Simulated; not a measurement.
# CH4AlF (built from SMILES [CH3][AlH][F]): a barrier at many levels of theory

How high is the barrier of this step (F2–H3 formed, Al1–F2 broken, Al1–H3 broken), and how far do cheaper methods land from CCSD(T)?

Program: an electronic-structure code, Gaussian basis. Level of theory: single points in def2-TZVPP on PBE0-D4/def2-TZVP structures. These are calculated values, not measurements.

Levels: SPW92, PBE-D4, BLYP-D4, r2SCAN-D4, B97M-V, PBE0-D4, B3LYP-D4, r2SCAN0-D4, BHLYP-D4, CAM-B3LYP-D4, wB97X-V, wB97M-V, B2PLYP, PBE-QIDH, RPA on PBE, Hartree-Fock, MP2, CCSD, CCSD(T). The reference is CCSD(T) at the basis limit, from triple and quadruple zeta. Zero-point energies come from PBE0-D4 vibrations.

Correlated methods freeze the cores. B3LYP uses VWN-RPA correlation. B2PLYP carries no dispersion term here.

13 further runs of the same task are left out: 13 set aside as unsound or not needed.

## (1) Start, saddle and end, as given

Charge 0, multiplicity 1. The folders r, ts and p hold the start, the saddle and the end; their coordinates stand in the first inputs.

| pair | r (Å) | ts (Å) | p (Å) |
| --- | --- | --- | --- |
| F2–H3 | 2.736 | 1.181 | 0.930 |
| Al1–F2 | 1.654 | 1.939 | 2.638 |
| Al1–H3 | 1.580 | 1.745 | 2.596 |

## (2) wB97M-V/def2-TZVPP

r/in.yaml

```yaml
crystal:
  periodic: [false, false, false]
  atoms:
    - {symbol: Al, position_ang: [-0.298203, -0.881090, -0.450103]}
    - {symbol: F, position_ang: [-1.594689, -1.646982, 0.234958]}
    - {symbol: H, position_ang: [0.326063, -1.596696, -1.712644]}
    - {symbol: C, position_ang: [0.305428, 0.776515, 0.351403]}
    - {symbol: H, position_ang: [0.600403, 0.621194, 1.393981]}
    - {symbol: H, position_ang: [1.157932, 1.206431, -0.179856]}
    - {symbol: H, position_ang: [-0.497035, 1.520729, 0.362358]}
basis:
  gaussian: {orbitals: def2-TZVPP}
hamiltonian: {xc: {name: wB97M-V}}
```

ts/in.yaml

```yaml
crystal:
  periodic: [false, false, false]
  atoms:
    - {symbol: Al, position_ang: [0.277704, -0.627442, -0.830117]}
    - {symbol: F, position_ang: [-1.193279, -1.765586, -0.281172]}
    - {symbol: H, position_ang: [-0.566373, -2.102713, -1.223923]}
    - {symbol: C, position_ang: [0.369569, 0.899905, 0.391280]}
    - {symbol: H, position_ang: [0.523926, 0.545931, 1.417228]}
    - {symbol: H, position_ang: [1.169578, 1.604724, 0.151487]}
    - {symbol: H, position_ang: [-0.581226, 1.445282, 0.375314]}
basis:
  gaussian: {orbitals: def2-TZVPP}
hamiltonian: {xc: {name: wB97M-V}}
```

p/in.yaml

```yaml
crystal:
  periodic: [false, false, false]
  atoms:
    - {symbol: Al, position_ang: [0.727635, -0.359414, -1.070919]}
    - {symbol: F, position_ang: [-1.275785, -1.893687, -0.302616]}
    - {symbol: H, position_ang: [-0.942418, -2.347068, -1.043645]}
    - {symbol: C, position_ang: [0.424514, 0.953797, 0.380301]}
    - {symbol: H, position_ang: [0.523452, 0.481430, 1.365960]}
    - {symbol: H, position_ang: [1.130652, 1.791731, 0.344439]}
    - {symbol: H, position_ang: [-0.588152, 1.373312, 0.326580]}
basis:
  gaussian: {orbitals: def2-TZVPP}
hamiltonian: {xc: {name: wB97M-V}}
```

No record of the launch command was kept for these runs.

Further steps of the session: CCSD(T)/def2-TZVPP; MP2/def2-QZVPP; Vibrations of the start structure; Vibrations of the end structure.

Q: Predict the outcome of this session. Wanted: barrier, CCSD(T)/CBS; reverse barrier, CCSD(T)/CBS; step energy, CCSD(T)/CBS; barrier with zero-point energy; step energy with zero-point energy; imaginary mode at the saddle; largest T1 diagnostic.

**Answer**, as computed:

| quantity | value |
| --- | --- |
| barrier, CCSD(T)/CBS | 82.5 kcal/mol |
| reverse barrier, CCSD(T)/CBS | 13.2 kcal/mol |
| step energy, CCSD(T)/CBS | +69.3 kcal/mol |
| barrier with zero-point energy | 80.3 kcal/mol |
| step energy with zero-point energy | +69.4 kcal/mol |
| imaginary mode at the saddle | 1228i cm⁻¹ |
| largest T1 diagnostic | 0.015 |

In words: Among the functionals r2SCAN0-D4 lands nearest to CCSD(T)/CBS (-0.1 kcal/mol) and SPW92 farthest (-16.6 kcal/mol). By rung, the mean size of the error is: LDA 16.6, GGA 11.2, meta-GGA 2.8, hybrid 3.4, range-separated hybrid 1.3, double hybrid 1.2 kcal/mol. PBE-D4 gives a barrier 12.8 kcal/mol too low, outside chemical accuracy (1 kcal/mol). Every functional without exact exchange puts the barrier too low, the usual mark of self-interaction error, which favours the spread-out density of a saddle. The barrier rises with the share of exact exchange, from BLYP-D4 through B3LYP-D4 to BHLYP-D4 (-9.6, -3.7, +4.7 kcal/mol). Hartree-Fock, with no correlation, is off by +17.0 kcal/mol. Zero-point motion lowers the barrier by 2.2 kcal/mol. The restricted Hartree–Fock reference is unstable towards an unrestricted one at one or more of these structures.

Run times: 97 of the runs behind this (inputs of 2 to 7 atoms) needed 0.15 to 96 s of wall time each (median 2.1 s), on 2 threads (processor not recorded). For example: CCSD(T)/def2-QZVPP (2 atoms), 0.8 s; PBE0-D4/def2-TZVPP (5 runs, 2 to 7 atoms), 0.15 to 2.1 s each; PBE0-D4/def2-TZVP relaxation (2 runs, 2 to 5 atoms), 0.6 to 3.4 s each; wB97X-V/def2-TZVPP (5 runs, 2 to 7 atoms), 0.45 to 6 s each; MP2/def2-QZVPP (4 runs, 5 to 7 atoms), 3.8 to 12 s each; PBE0-D4/def2-TZVP vibrational analysis (5 runs, 2 to 7 atoms), 1.2 to 54 s each. Each time covers all that its run computed. The program was a development build.
